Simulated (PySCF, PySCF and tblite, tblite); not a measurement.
# C4H9NO: a path driven as ring inversion, and NMR exchange

How fast is ring inversion in C4H9NO (`C1COCCN1`), and when do the exchanging lines merge?

Computed with tblite 0.8.0 (tight binding) and PySCF 2.14.0 (DFT, with response routines of our own); each step states its level. Atoms count from 0 throughout.

## 1. The starting structure

15 atoms, charge 0, multiplicity 1; geometry from: force field or distance geometry start.

Bonds of the start (Å): C0–C1 1.54, C0–H6 1.09, C0–H7 1.10, C0–N5 1.49, C1–H8 1.11, C1–H9 1.08, C1–O2 1.42, C3–C4 1.55, C3–H10 1.09, C3–H11 1.09, C4–H12 1.10, C4–H13 1.10, C4–N5 1.47, N5–H14 1.02, O2–C3 1.44.

## 2. GFN2-xTB relaxation, start minimum

The job: settings as JSON, then the geometry in Å.

```
{"job": {"xc": "GFN2-xTB", "basis": "xTB", "kind": "relax"}, "charge": 0, "multiplicity": 1}
C      1.007300    -0.811600     0.524700
C      1.198200     0.712200     0.377600
O     -0.016500     1.415600     0.586600
C     -1.025700     0.975400    -0.348600
C     -1.262300    -0.546600    -0.204800
N     -0.027600    -1.323500    -0.409900
H      1.945400    -1.325800     0.339100
H      0.694500    -1.043100     1.554200
H      1.918000     1.054200     1.144700
H      1.607600     0.962200    -0.593200
H     -0.721400     1.233700    -1.360000
H     -1.954100     1.505400    -0.116000
H     -1.669400    -0.771700     0.791900
H     -2.001900    -0.868200    -0.949700
H      0.303400    -1.160300    -1.358500
```

On the command line:

```
OMP_NUM_THREADS=1 python ens_run.py task.json out
```

This one command runs the whole study; its stages follow in the order run.

Log:

```text
step      E/eV     max force
  0    -547.80500    1.101
  1    -547.85002    0.389
  2    -547.86126    0.271
  3    -547.87106    0.198
  4    -547.87628    0.212
  5    -547.87994    0.152
  6    -547.88205    0.095
  7    -547.88319    0.075
  8    -547.88363    0.038
  9    -547.88382    0.031
 10    -547.88395    0.025
 11    -547.88404    0.024
 12    -547.88410    0.020
 13    -547.88414    0.018
 14    -547.88418    0.015
 15    -547.88420    0.010
 16    -547.88421    0.007
 17    -547.88421    0.008
 18    -547.88422    0.008
 19    -547.88423    0.008
 20    -547.88423    0.006
 21    -547.88424    0.006
 22    -547.88424    0.004
 23    -547.88424    0.003
```

Gain 0.079 eV; displacement 0.03 Å root mean square.

## 3. Relaxed scan, ring torsion 2 driven

The job: settings as JSON, then the geometry in Å.

```
{"job": {"xc": "GFN2-xTB", "basis": "xTB", "coordinate": [["t", [1, 2, 3, 4], 1.0]], "kind": "drive"}, "charge": 0, "multiplicity": 1}
C      0.995439    -0.806050     0.517550
C      1.190338     0.710157     0.388103
O     -0.027031     1.399897     0.582054
C     -1.015869     0.967090    -0.329170
C     -1.253317    -0.544150    -0.213085
N     -0.023610    -1.299506    -0.395769
H      1.934212    -1.326382     0.320229
H      0.664789    -1.041200     1.533189
H      1.875042     1.087694     1.148973
H      1.595523     0.946528    -0.610708
H     -0.705041     1.214094    -1.358785
H     -1.918051     1.529705    -0.084482
H     -1.631554    -0.773345     0.787209
H     -1.986097    -0.869968    -0.953283
H      0.300813    -1.186574    -1.353937
```

Log:

```text
point  coordinate     E/eV
  0     43.800     -547.83342
  1     29.700     -547.72493
  2     15.300     -547.61187
  3      0.400     -547.53407
  4    -14.400     -547.51600
  5    -29.200     -547.55786
  6    -43.100     -547.71141
  7    -57.200     -547.71574
```

The highest point is number 4, 7.3 kcal/mol above the first.

## 4. Relaxed scan, ring torsion 5 driven

The job: settings as JSON, then the geometry in Å.

```
{"job": {"xc": "GFN2-xTB", "basis": "xTB", "coordinate": [["t", [4, 5, 0, 1], 1.0]], "kind": "drive"}, "charge": 0, "multiplicity": 1}
C      0.968055    -0.815576     0.520884
C      1.252785     0.692877     0.299472
O      0.363127     1.232231    -0.655285
C     -0.984272     0.980231    -0.318957
C     -1.254892    -0.547600    -0.283352
N     -0.021669    -1.302831    -0.422161
H      1.879446    -1.403189     0.402696
H      0.573721    -0.988510     1.526291
H      1.166216     1.250104     1.245195
H      2.248793     0.855773    -0.115726
H     -1.574471     1.475540    -1.091228
H     -1.214022     1.440915     0.653880
H     -1.710584    -0.830558     0.670358
H     -1.928493    -0.843668    -1.088237
H      0.338212    -1.172922    -1.365154
```

Log:

```text
point  coordinate     E/eV
  0    -44.500     -547.71517
  1    -30.800     -547.69299
  2    -16.900     -547.65008
  3     -2.700     -547.61491
  4     11.600     -547.61307
  5     25.600     -547.62668
  6     39.200     -547.61951
  7     53.000     -547.57676
```

The highest point is number 7, 3.2 kcal/mol above the first.

## 5. Relaxed scan, ring torsion 3 driven

The job: settings as JSON, then the geometry in Å.

```
{"job": {"xc": "GFN2-xTB", "basis": "xTB", "coordinate": [["t", [2, 3, 4, 5], 1.0]], "kind": "drive"}, "charge": 0, "multiplicity": 1}
C      1.107022    -0.752771     0.065436
C      1.062540     0.592447     0.780579
O      0.306314     1.551439     0.064199
C     -0.781090     0.995923    -0.654039
C     -1.277191    -0.301902    -0.014833
N     -0.236992    -1.323454     0.019183
H      1.539945    -0.600253    -0.935491
H      1.755072    -1.442782     0.614626
H      0.642949     0.452213     1.786781
H      2.066863     1.012271     0.876500
H     -0.474855     0.800416    -1.694367
H     -1.568718     1.754147    -0.664245
H     -1.584655    -0.091880     1.016170
H     -2.147085    -0.675766    -0.555950
H     -0.314646    -1.946936    -0.775804
```

Log:

```text
point  coordinate     E/eV
  0    -46.700     -547.59057
  1    -31.300     -547.69106
  2    -16.900     -547.71415
  3     -2.400     -547.71607
  4     12.100     -547.71585
  5     26.500     -547.70389
  6     40.800     -547.66023
  7     55.900     -547.60985
```

## 6. Relaxed scan, ring torsion 0 driven

The job: settings as JSON, then the geometry in Å.

```
{"job": {"xc": "GFN2-xTB", "basis": "xTB", "coordinate": [["t", [5, 0, 1, 2], 1.0]], "kind": "drive"}, "charge": 0, "multiplicity": 1}
C      0.943106    -0.611042     0.688768
C      1.240563     0.712956    -0.016620
O      0.118089     1.577264    -0.002396
C     -1.121033     0.897375     0.082657
C     -1.086346    -0.447753    -0.633076
N     -0.146323    -1.336491     0.045760
H      1.839325    -1.231921     0.711843
H      0.650338    -0.400365     1.723869
H      2.053336     1.248938     0.480909
H      1.541709     0.515642    -1.058218
H     -1.858946     1.559718    -0.376459
H     -1.396670     0.739823     1.134975
H     -2.078308    -0.909101    -0.603592
H     -0.821185    -0.272563    -1.687324
H      0.211335    -2.019077    -0.612285
```

Log:

```text
point  coordinate     E/eV
  0     46.800     -547.59098
  1     32.200     -547.51703
  2     17.400     -547.45572
  3      2.300     -547.43836
  4    -13.100     -547.51624
  5    -27.900     -547.64405
  6    -42.300     -547.77382
  7    -56.100     -547.84489
```

The highest point is number 3, 3.5 kcal/mol above the first.

## 7. Nudged elastic band, leg 1

The job: settings as JSON, then the geometry in Å.

```
{"job": {"xc": "GFN2-xTB", "basis": "xTB", "kind": "neb"}, "charge": 0, "multiplicity": 1}
C      0.995439    -0.806050     0.517550
C      1.190338     0.710157     0.388103
O     -0.027031     1.399897     0.582054
C     -1.015869     0.967090    -0.329170
C     -1.253317    -0.544150    -0.213085
N     -0.023610    -1.299506    -0.395769
H      1.934212    -1.326382     0.320229
H      0.664789    -1.041200     1.533189
H      1.875042     1.087694     1.148973
H      1.595523     0.946528    -0.610708
H     -0.705041     1.214094    -1.358785
H     -1.918051     1.529705    -0.084482
H     -1.631554    -0.773345     0.787209
H     -1.986097    -0.869968    -0.953283
H      0.300813    -1.186574    -1.353937
```

Log:

```text
image   E - E0 / eV
  0       0.0000
  1       0.1985
  2       0.3721
  3       0.1739
  4       0.1758
  5       0.1681
  6       0.1676
```

The highest point is number 2, 8.6 kcal/mol above the first.

## 8. Saddle search, leg 1

The job: settings as JSON, then the geometry in Å.

```
{"job": {"xc": "GFN2-xTB", "basis": "xTB", "kind": "saddle"}, "charge": 0, "multiplicity": 1}
C      0.935447    -0.768471     0.588494
C      1.311369     0.680449     0.285817
O      0.224826     1.499960    -0.116394
C     -1.084178     0.967940    -0.267558
C     -1.225284    -0.573498    -0.315457
N      0.033243    -1.281388    -0.425044
H      1.837657    -1.382586     0.622264
H      0.423558    -0.844689     1.551952
H      1.777926     1.156241     1.157680
H      2.037050     0.692648    -0.542007
H     -1.448862     1.405425    -1.204056
H     -1.703531     1.361251     0.550842
H     -1.697179    -0.926380     0.607840
H     -1.866023    -0.860184    -1.150652
H      0.443982    -1.126719    -1.343721
```

Log:

```text
step      E/eV     max force
  0    -547.51215   0.0272
  1    -547.51374   0.0422
  2    -547.51433   0.0347
  3    -547.51476   0.0206
  4    -547.51498   0.0232
  5    -547.51514   0.0177
  6    -547.51526   0.0114
  7    -547.51530   0.0057
  8    -547.51532   0.0057
  9    -547.51533   0.0033
lowest wavenumbers (cm-1): -251.4 28.7 347.8 455.5 489.6 689.1
```

Point group Cs; 1 imaginary mode, 251i cm⁻¹, carried by O2, C3, C1. Steps downhill from it reached both ends.

## 9. Nudged elastic band, leg 3

The job: settings as JSON, then the geometry in Å.

```
{"job": {"xc": "GFN2-xTB", "basis": "xTB", "kind": "neb"}, "charge": 0, "multiplicity": 1}
C      1.109292    -0.747755     0.062698
C      1.061874     0.597371     0.777610
O      0.301420     1.553824     0.062141
C     -0.785077     0.994816    -0.654857
C     -1.276127    -0.304440    -0.014526
N     -0.232831    -1.322847     0.017551
H      1.540139    -0.593722    -0.938768
H      1.760144    -1.435879     0.610762
H      0.644961     0.457100     1.784891
H      2.065143     1.020112     0.870990
H     -0.479684     0.800095    -1.695726
H     -1.575211     1.750516    -0.663851
H     -1.581721    -0.094797     1.017101
H     -2.146005    -0.681478    -0.553607
H     -0.309320    -1.945046    -0.778571
```

Log:

```text
image   E - E0 / eV
  0       0.0000
  1       0.0192
  2       0.0197
  3      -0.0822
  4      -0.0879
  5      -0.0122
  6       0.0000
```

The highest point is number 2, 0.5 kcal/mol above the first.

## 10. Saddle search, leg 3

The job: settings as JSON, then the geometry in Å.

```
{"job": {"xc": "GFN2-xTB", "basis": "xTB", "kind": "saddle"}, "charge": 0, "multiplicity": 1}
C      1.127961    -0.846694     0.219443
C      1.071661     0.617105     0.665262
O      0.453233     1.418131    -0.314502
C     -0.878490     1.024134    -0.615884
C     -1.244077    -0.351559    -0.034554
N     -0.193970    -1.339739    -0.181675
H      1.832146    -0.926671    -0.614187
H      1.501857    -1.466319     1.043660
H      0.552518     0.707450     1.629518
H      2.080966     1.018065     0.775681
H     -0.957027     1.011269    -1.709453
H     -1.570501     1.785290    -0.227884
H     -1.468073    -0.253743     1.032346
H     -2.142574    -0.721972    -0.530644
H     -0.165629    -1.674746    -1.137127
```

Log:

```text
step      E/eV     max force
  0    -547.60894   0.0506
  1    -547.61095   0.1170
  2    -547.61026   0.0408
  3    -547.61130   0.0591
  4    -547.61031   0.0883
  5    -547.60952   0.0589
  6    -547.60985   0.0065
  7    -547.60985   0.0010
lowest wavenumbers (cm-1): -103.0 219.5 318.7 455.4 490.1 617.7
```

Point group C1; 1 imaginary mode, 103i cm⁻¹, carried by O2, N5, C0, C3. It was not shown to link both ends.

## 11. Saddle search, leg 3

The job: settings as JSON, then the geometry in Å.

```
{"job": {"xc": "GFN2-xTB", "basis": "xTB", "kind": "saddle"}, "charge": 0, "multiplicity": 1}
C      1.070129    -0.716317     0.018440
C      1.122579     0.593184     0.792522
O      0.215947     1.554850     0.268407
C     -0.762863     1.018135    -0.593317
C     -1.323208    -0.319555    -0.102052
N     -0.255711    -1.269599     0.222365
H      1.332094    -0.541526    -1.037286
H      1.798909    -1.415985     0.435473
H      0.857752     0.387964     1.837849
H      2.121761     1.038604     0.755223
H     -0.351413     0.895431    -1.607933
H     -1.556701     1.767383    -0.638603
H     -1.904428    -0.147826     0.813059
H     -2.002020    -0.714438    -0.862874
H     -0.362827    -2.130306    -0.301272
```

Log:

```text
step      E/eV     max force
  0    -547.57676   0.2386
  1    -547.57414   0.1120
  2    -547.56460   0.1634
  3    -547.55928   0.1844
  4    -547.55682   0.1855
  5    -547.55939   0.1244
  6    -547.55980   0.0256
  7    -547.55990   0.0100
  8    -547.55990   0.0032
lowest wavenumbers (cm-1): -89.8 226.3 311.5 445.8 491.5 601.0
```

Point group C1; 1 imaginary mode, 90i cm⁻¹, carried by O2, N5, C4, C1. It was not shown to link both ends.

## 12. Nudged elastic band, leg 4

The job: settings as JSON, then the geometry in Å.

```
{"job": {"xc": "GFN2-xTB", "basis": "xTB", "kind": "neb"}, "charge": 0, "multiplicity": 1}
C      0.943106    -0.611042     0.688768
C      1.240563     0.712956    -0.016620
O      0.118089     1.577264    -0.002396
C     -1.121033     0.897375     0.082657
C     -1.086346    -0.447753    -0.633076
N     -0.146323    -1.336491     0.045760
H      1.839325    -1.231921     0.711843
H      0.650338    -0.400365     1.723869
H      2.053336     1.248938     0.480909
H      1.541709     0.515642    -1.058218
H     -1.858946     1.559718    -0.376459
H     -1.396670     0.739823     1.134975
H     -2.078308    -0.909101    -0.603592
H     -0.821185    -0.272563    -1.687324
H      0.211335    -2.019077    -0.612285
```

Log:

```text
image   E - E0 / eV
  0       0.0000
  1       0.0826
  2       0.1882
  3       0.1500
  4      -0.0164
  5      -0.1483
  6      -0.2193
```

The highest point is number 2, 4.3 kcal/mol above the first.

## 13. Saddle search, leg 4

The job: settings as JSON, then the geometry in Å.

```
{"job": {"xc": "GFN2-xTB", "basis": "xTB", "kind": "saddle"}, "charge": 0, "multiplicity": 1}
C      1.015247    -0.666506     0.548457
C      1.240310     0.805096     0.114043
O      0.126242     1.490232    -0.423601
C     -1.111633     0.933602    -0.053149
C     -1.192460    -0.490146    -0.584854
N     -0.237114    -1.302978     0.143850
H      1.867013    -1.251351     0.188803
H      1.045185    -0.706995     1.646771
H      1.601998     1.363363     0.990715
H      2.013246     0.862242    -0.660229
H     -1.871343     1.568744    -0.511431
H     -1.239273     0.935542     1.037941
H     -2.189811    -0.911967    -0.422381
H     -0.999388    -0.456464    -1.670533
H     -0.068220    -2.172415    -0.344402
```

Log:

```text
step      E/eV     max force
  0    -547.44040   0.0447
  1    -547.43700   0.0601
  2    -547.43661   0.1125
  3    -547.43721   0.0010
lowest wavenumbers (cm-1): -227.9 37.8 315.3 439.4 470.8 637.3
```

Point group C1; 1 imaginary mode, 228i cm⁻¹, carried by C0, H7, H6, N5. Steps downhill from it reached both ends.

## 14. DFT refinement, start: PBE0-D3(BJ)/def2-SVP

The job: settings as JSON, then the geometry in Å.

```
{"job": {"xc": "PBE0", "basis": "def2-SVP", "kind": "refine"}, "charge": 0, "multiplicity": 1}
C      0.995439    -0.806050     0.517550
C      1.190338     0.710157     0.388103
O     -0.027031     1.399897     0.582054
C     -1.015869     0.967090    -0.329170
C     -1.253317    -0.544150    -0.213085
N     -0.023610    -1.299506    -0.395769
H      1.934212    -1.326382     0.320229
H      0.664789    -1.041200     1.533189
H      1.875042     1.087694     1.148973
H      1.595523     0.946528    -0.610708
H     -0.705041     1.214094    -1.358785
H     -1.918051     1.529705    -0.084482
H     -1.631554    -0.773345     0.787209
H     -1.986097    -0.869968    -0.953283
H      0.300813    -1.186574    -1.353937
```

Log:

```text
step      E/eV     max force
  0     -7816.82892   0.8283
  1     -7816.86226   0.1865
  2     -7816.86363   0.0186
  3     -7816.86369   0.0145
```

It took 49 s on 1 thread of Intel Xeon Platinum 8259CL at 2.50GHz, shared host; peak memory 0.56 GiB.

The energy fell by 0.035 eV, and the atoms moved 0.03 Å (root mean square).

DFT refinement, saddle of leg 1: PBE0-D3(BJ)/def2-SVP:

The job: settings as JSON, then the geometry in Å.

```
{"job": {"xc": "PBE0", "basis": "def2-SVP", "kind": "refine"}, "charge": 0, "multiplicity": 1}
C      0.977420    -0.815722     0.505250
C      1.279144     0.685454     0.374035
O      0.227938     1.492525    -0.136984
C     -1.074424     0.975110    -0.369195
C     -1.239595    -0.546618    -0.217981
N     -0.007891    -1.271330    -0.453951
H      1.900184    -1.383617     0.371801
H      0.577801    -1.038699     1.499447
H      1.572429     1.093307     1.351022
H      2.118862     0.831134    -0.318896
H     -1.321888     1.271286    -1.397308
H     -1.768365     1.492491     0.307454
H     -1.561290    -0.794472     0.798433
H     -2.003378    -0.899251    -0.913621
H      0.323052    -1.091598    -1.399504
```

Log:

```text
step      E/eV     max force
  0     -7816.39550   0.7283
  1     -7816.42341   0.1709
  2     -7816.42482   0.0323
  3     -7816.42491   0.0086
```

Wall time 57 s (1 thread of Intel Xeon Platinum 8259CL at 2.50GHz, shared host); peak memory 0.59 GiB.


DFT refinement, minimum 1: PBE0-D3(BJ)/def2-SVP:

The job: settings as JSON, then the geometry in Å.

```
{"job": {"xc": "PBE0", "basis": "def2-SVP", "kind": "refine"}, "charge": 0, "multiplicity": 1}
C      0.968055    -0.815576     0.520884
C      1.252785     0.692877     0.299472
O      0.363127     1.232231    -0.655285
C     -0.984272     0.980231    -0.318957
C     -1.254892    -0.547600    -0.283352
N     -0.021669    -1.302831    -0.422161
H      1.879446    -1.403189     0.402696
H      0.573721    -0.988510     1.526291
H      1.166216     1.250104     1.245195
H      2.248793     0.855773    -0.115726
H     -1.574471     1.475540    -1.091228
H     -1.214022     1.440915     0.653880
H     -1.710584    -0.830558     0.670358
H     -1.928493    -0.843668    -1.088237
H      0.338212    -1.172922    -1.365154
```

Log:

```text
step      E/eV     max force
  0     -7816.58263   0.6797
  1     -7816.60939   0.1596
  2     -7816.61161   0.1765
  3     -7816.54520   1.2666
  4     -7816.61545   0.0597
  5     -7816.61770   0.0584
  6     -7816.62039   0.0325
  7     -7816.62031   0.1528
  8     -7816.62141   0.0938
  9     -7816.62194   0.0381
 10     -7816.62205   0.0314
 11     -7816.62210   0.0103
```

Run time: 2.7 min. Hardware: 1 thread of Intel Xeon Platinum 8259CL at 2.50GHz, shared host; peak memory 0.6 GiB.

Gain 0.039 eV; displacement 0.26 Å root mean square.

(Part 1 of 3 ends here.)
